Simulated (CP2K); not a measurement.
**C2H3F3 (SMILES FCC(F)F): B3LYP/6-31G(d) (spherical functions)**

What is the vertical singlet–triplet gap of C2H3F3 at B3LYP/6-31G* (spherical functions)? 

The results are computed with CP2K 2026.2.

## Step 1: The system as given

C2H3F3 has 8 atoms, charge 0, and is taken as a singlet. SMILES: `FCC(F)F`. The coordinates come from a PBE0-D4/def2-TZVP relaxation. This is one conformer, not always the lowest.

Bond lengths: F1–C2 1.372 Å, C2–C3 1.509 Å, C3–F4 1.352 Å, C3–F5 1.356 Å, C2–H6 1.093 Å, C2–H7 1.093 Å, C3–H8 1.095 Å. Some angles: F1–C2–C3 109.3°, C2–C3–F4 110.4°, C2–C3–F5 108.3°, F4–C3–F5 107.9°, F1–C2–H6 109.4°, F1–C2–H7 109.2°, C3–C2–H6 109.5°, C3–C2–H7 109.4°, C2–C3–H8 113.0°, F4–C3–H8 108.2°.

## Step 2: A single-point energy at B3LYP/6-31G(d) (spherical functions)

File run.inp:

```
&GLOBAL
   PROJECT_NAME run
   RUN_TYPE ENERGY
   PRINT_LEVEL MEDIUM
&END
&FORCE_EVAL
   METHOD QS
   &DFT
      BASIS_SET_FILE_NAME ./6_31gs.basis
      POTENTIAL_FILE_NAME POTENTIAL
      CHARGE 0
      MULTIPLICITY 1
      # Quickstep
      &QS
         METHOD GAPW
         EPS_DEFAULT 1.0E-10
      &END
      &MGRID
         CUTOFF 280
         REL_CUTOFF 50
         NGRIDS 4
      &END
      # no periodic images
      &POISSON
         PERIODIC NONE
         POISSON_SOLVER MULTIPOLE
      &END
      # self-consistent field
      &SCF
         SCF_GUESS ATOMIC
         EPS_SCF 1.0E-07
         MAX_SCF 80
         ADDED_MOS 10
         &DIAGONALIZATION
            ALGORITHM STANDARD
         &END
         &MIXING
            METHOD DIRECT_P_MIXING
            ALPHA 0.4
         &END
      &END
      &XC
         &XC_FUNCTIONAL
            &HYB_GGA_XC_B3LYP
            &END
         &END
         # exact exchange
         &HF
            FRACTION 0.2
            &SCREENING
               EPS_SCHWARZ 1.0E-10
               SCREEN_ON_INITIAL_P F
            &END
            &INTERACTION_POTENTIAL
               POTENTIAL_TYPE COULOMB
            &END
            &MEMORY
               MAX_MEMORY 1050
            &END
         &END
      &END
      # extra output
      &PRINT
         &MOMENTS
            PERIODIC F
            REFERENCE COM
            MAX_MOMENT 1
         &END
         &MO ON
            ENERGIES T
            OCCUPATION_NUMBERS T
            NDIGITS 6
            &EACH
               QS_SCF 0
            &END
            ADD_LAST NUMERIC
         &END
         &LOWDIN ON
         &END
         &HIRSHFELD OFF
         &END
      &END
   &END
   &SUBSYS
      # vacuum box
      &CELL
         ABC [angstrom] 9.2 9.5 9.7
         PERIODIC NONE
      &END
      &COORD
         F     -1.142800    -0.681000     1.163100
         C     -0.188200     0.195100     0.711800
         C      0.172900    -0.152400    -0.711300
         F      0.824200    -1.335800    -0.756500
         F      1.011700     0.803600    -1.182200
         H      0.701700     0.118900     1.342500
         H     -0.588500     1.211500     0.747300
         H     -0.698800    -0.217000    -1.370500
      &END
      &TOPOLOGY
         &CENTER_COORDINATES
         &END
      &END
      &KIND F
         BASIS_SET 6-31Gs
         POTENTIAL ALL
         LEBEDEV_GRID 194
         RADIAL_GRID 100
      &END
      &KIND C
         BASIS_SET 6-31Gs
         POTENTIAL ALL
         LEBEDEV_GRID 194
         RADIAL_GRID 100
      &END
      &KIND H
         BASIS_SET 6-31Gs
         POTENTIAL ALL
         LEBEDEV_GRID 194
         RADIAL_GRID 100
      &END
   &END
&END
```

On the command line:

```bash
OMP_NUM_THREADS=1 cp2k.psmp run.inp > run.out
```

Output, shortened:

```text
CP2K| version string:                                       CP2K version 2026.2
[...]
 GLOBAL| Method name                                                        CP2K
[...]
 GLOBAL| Run type                                                         ENERGY
[...]
 DFT| Spin restricted Kohn-Sham (RKS) calculation                            RKS
 DFT| Multiplicity                                                             1
[...]
 DFT| Charge                                                                   0
[...]
 FUNCTIONAL| HYB_GGA_XC_B3LYP:
[...]
 QS| Method:                                                                GAPW
[...]
 QS| Density cutoff [a.u.]:                                                140.0
[...]
 QS| Relative density cutoff [a.u.]:                                        25.0
[...]
                             - Atoms:                                          8
[...]
                             - Spherical basis functions:                     76
[...]
 Number of electrons:                                                         42
[...]
     1 P_Mix/Diag. 0.40E+00    2.9     0.53096245      -378.2308598649 -3.78E+02
[...]
    14 DIIS/Diag.  0.86E-07    1.2     0.00000005      -377.5150340627 -2.27E-13
  *** SCF run converged in    14 steps ***
[...]
  Overlap energy of the core charge distribution:               0.00000251426379
  Self energy of the core charge distribution:               -376.14708416910514
  Core Hamiltonian energy:                                    -26.85149338886232
  Hartree energy:                                              84.26983028914471
  Exchange-correlation energy:                                -12.67059427052218
  Hartree-Fock Exchange energy:                                -8.34000149016236
[...]
                     Mulliken Population Analysis
 #  Atom  Element  Kind  Atomic population                           Net charge
       1     F        1          9.326013                             -0.326013
       2     C        2          5.980414                              0.019586
       3     C        2          5.510347                              0.489653
       4     F        1          9.302814                             -0.302814
       5     F        1          9.311253                             -0.311253
       6     H        3          0.843839                              0.156161
       7     H        3          0.853220                              0.146780
       8     H        3          0.872101                              0.127899
 # Total charge                             42.000000                  0.000000
[...]
  Dipole moment [Debye]
    X= -0.4806409E+00 Y=  0.1228287E+01 Z=  0.1677170E+00  Total=      1.3295989
 ENERGY| Total FORCE_EVAL ( QS ) energy [hartree]           -377.515034062705297
[...]
```

It took 18 s on 1 thread of Arm Neoverse V1, shared host; peak memory 0.51 GiB.

## Step 3: The triplet at the same level

File molecule.xyz:

```xyz
8

F     -1.142800    -0.681000     1.163100
C     -0.188200     0.195100     0.711800
C      0.172900    -0.152400    -0.711300
F      0.824200    -1.335800    -0.756500
F      1.011700     0.803600    -1.182200
H      0.701700     0.118900     1.342500
H     -0.588500     1.211500     0.747300
H     -0.698800    -0.217000    -1.370500
```

File gas.inp:

```
&GLOBAL
   PROJECT gas
   RUN_TYPE ENERGY
   PRINT_LEVEL MEDIUM
&END GLOBAL
&FORCE_EVAL
   METHOD QUICKSTEP
   &DFT
      BASIS_SET_FILE_NAME ./6_31gs.basis
      POTENTIAL_FILE_NAME POTENTIAL
      MULTIPLICITY 3
      UKS T
      &QS
         METHOD GAPW
         EPS_DEFAULT 1.0E-10
      &END QS
      &MGRID
         CUTOFF 280
         REL_CUTOFF 50
         NGRIDS 4
      &END MGRID
      &POISSON
         PERIODIC NONE
         POISSON_SOLVER MULTIPOLE
      &END POISSON
      &SCF
         SCF_GUESS ATOMIC
         EPS_SCF 1.0E-06
         MAX_SCF 50
         &OT
            MINIMIZER DIIS
            PRECONDITIONER FULL_ALL
         &END OT
         &OUTER_SCF
            EPS_SCF 1.0E-06
            MAX_SCF 10
         &END OUTER_SCF
      &END SCF
      &XC
         &XC_FUNCTIONAL
            &HYB_GGA_XC_B3LYP
            &END HYB_GGA_XC_B3LYP
         &END XC_FUNCTIONAL
         &HF
            FRACTION 0.2
            &SCREENING
               EPS_SCHWARZ 1.0E-10
            &END SCREENING
            &MEMORY
               MAX_MEMORY 1050
            &END MEMORY
         &END HF
      &END XC
      &PRINT
         &MOMENTS
            PERIODIC F
            REFERENCE COM
            MAX_MOMENT 1
         &END MOMENTS
         &MO_CUBES
            NLUMO 3
            NHOMO -1
            WRITE_CUBE F
         &END MO_CUBES
         &LOWDIN ON
         &END LOWDIN
         &HIRSHFELD OFF
         &END HIRSHFELD
         &MO_MOLDEN ON
            NDIGITS 8
            NLUMO 3
         &END MO_MOLDEN
      &END PRINT
   &END DFT
   &SUBSYS
      &CELL
         ABC 9.2 9.5 9.7
         PERIODIC NONE
      &END CELL
      &TOPOLOGY
         COORD_FILE_NAME molecule.xyz
         COORD_FILE_FORMAT XYZ
         &CENTER_COORDINATES
         &END CENTER_COORDINATES
      &END TOPOLOGY
      &KIND F
         BASIS_SET 6-31Gs
         POTENTIAL ALL
         LEBEDEV_GRID 194
         RADIAL_GRID 100
      &END KIND
      &KIND C
         BASIS_SET 6-31Gs
         POTENTIAL ALL
         LEBEDEV_GRID 194
         RADIAL_GRID 100
      &END KIND
      &KIND H
         BASIS_SET 6-31Gs
         POTENTIAL ALL
         LEBEDEV_GRID 194
         RADIAL_GRID 100
      &END KIND
   &END SUBSYS
&END FORCE_EVAL
```

On the command line:

```bash
OMP_NUM_THREADS=1 cp2k.psmp -i gas.inp -o gas.out
```

Output, shortened:

```text
CP2K| version string:                                       CP2K version 2026.2
[...]
 GLOBAL| Method name                                                        CP2K
[...]
 GLOBAL| Run type                                                         ENERGY
[...]
 DFT| Spin unrestricted (spin-polarized) Kohn-Sham calculation               UKS
 DFT| Multiplicity                                                             3
[...]
 DFT| Charge                                                                   0
[...]
 FUNCTIONAL| HYB_GGA_XC_B3LYP:
[...]
 QS| Method:                                                                GAPW
[...]
 QS| Density cutoff [a.u.]:                                                140.0
[...]
 QS| Relative density cutoff [a.u.]:                                        25.0
[...]
                             - Atoms:                                          8
[...]
                             - Spherical basis functions:                     76
[...]
 Number of electrons:                                                         22
[...]
     1 OT DIIS     0.15E+00    3.8     0.12925698      -365.2094660282 -3.65E+02
[...]
    20 OT DIIS     0.15E+00    2.0     0.00000048      -377.1822053862 -2.16E-09
  *** SCF run converged in    20 steps ***
[...]
  Overlap energy of the core charge distribution:               0.00000251426379
  Self energy of the core charge distribution:               -376.14708416910514
  Core Hamiltonian energy:                                    -26.71443354014891
  Hartree energy:                                              84.48057602663584
  Exchange-correlation energy:                                -12.64272110653881
  Hartree-Fock Exchange energy:                                -8.30334453466694
[...]
  Dipole moment [Debye]
    X= -0.3194200E+00 Y=  0.6842466E+00 Z= -0.2272847E+00  Total=      0.7885942
[...]
 HOMO - LUMO gap [eV] :    2.598188
 ENERGY| Total FORCE_EVAL ( QS ) energy [hartree]           -377.182205386185444
[...]
```

Wall time 2.4 min (1 thread of Arm Neoverse V1, shared host); peak memory 0.61 GiB.

## Step 4: Results

Level: B3LYP/6-31G* (spherical functions).

```
                                        quantity          value
                           singlet: total energy  -377.51503 Eh
                          singlet: dipole moment         1.33 D
                            singlet: HOMO energy       -8.97 eV
                            singlet: LUMO energy        2.19 eV
                          singlet: HOMO–LUMO gap       11.16 eV
                           triplet: total energy  -377.18221 Eh
                          triplet: dipole moment         0.79 D
     triplet: HOMO energy (highest over α and β)       -0.10 eV
                                   triplet: ⟨S²⟩          2.003
vertical energy of the triplet above the singlet       9.057 eV
```

**Reading.** At this shape the triplet lies 9.06 eV (209 kcal/mol) above the singlet. Mulliken charges (singlet) run from -0.33 on F1 to +0.49 on C3; they depend strongly on the basis. Mulliken charges (triplet) run from -0.24 on F4 to +0.33 on C3; they depend strongly on the basis.
